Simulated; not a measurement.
A nudged elastic band was laid between two geometries of ClH3Si + H (6 atoms, charge 0, multiplicity 2).

Computed with UKS PBE0-D4/6-31G*.

| Property | Result |
| --- | --- |
| movable images | 5 |
| climbing image | yes |
| spring | 5.0 eV/Å² |
| optimiser | quadratic models (default) |
| start path | through a guess of the saddle point |
| force threshold | 0.05 eV/Å |
| iteration limit | 60 |
| end points | relaxed |

Initial state:

```xyz
6
Properties=species:S:1:pos:R:3
H -0.430 0.298 0.679
Si 0.537 -0.340 -0.248
Cl -0.094 -0.013 -2.187
H -2.490 1.600 1.848
H 1.884 0.259 -0.082
H 0.593 -1.803 -0.009
```

Final state:

```xyz
6
Properties=species:S:1:pos:R:3
H -1.619 1.055 1.440
Si 0.812 -0.514 -0.371
Cl -0.028 -0.054 -2.200
H -2.215 1.429 1.679
H 2.177 0.081 -0.313
H 0.872 -1.997 -0.236
```

Q: Which bonds break or form, and what moves?

A: Bonds broken: H1–Si2. Bonds formed: H1–H4. ClH3Si + H becomes ClH2Si + H2.

Q: Give the energies along the band, and the barrier.

A: The run converged. The highest image is number 2 of 0 to 6, 2.9 kcal/mol above the first end and 15.4 kcal/mol above the last; the last end lies 12.5 kcal/mol below the first. A vibrational analysis at the climbing image gives one clearly imaginary mode, 876i cm⁻¹: a first-order saddle point.

```tsv
image	path coordinate (Å)	energy (kcal/mol)	H1–Si2 (Å)	H1–H4 (Å)
0	0.00	0.0	1.48	2.70
1	0.64	0.5	1.48	2.02
2	1.27	2.9	1.57	1.27
3	1.79	-8.0	2.17	0.78
4	2.31	-11.4	2.62	0.75
5	2.84	-12.4	3.06	0.75
6	3.36	-12.5	3.41	0.74
```

Q: What is the geometry of the highest image?

A: 
```xyz
6
Properties=species:S:1:pos:R:3
H -0.721 0.472 0.711
Si 0.365 -0.233 -0.172
Cl -0.139 0.015 -2.156
H -1.602 1.044 1.418
H 1.694 0.387 0.065
H 0.403 -1.685 0.134
```

Q: What are the harmonic wavenumbers there?

A: 876i, 173, 292, 552, 665, 728, 933, 989, 993, 1360, 2273, 2293 cm⁻¹.

The band took 8 iterations and of the order of 50 core-seconds.

Run time: 48 s on 1 thread of Intel(R) Xeon(R) 6975P-C (Granite Rapids), with other jobs on the host, peak memory 0.13 GiB.
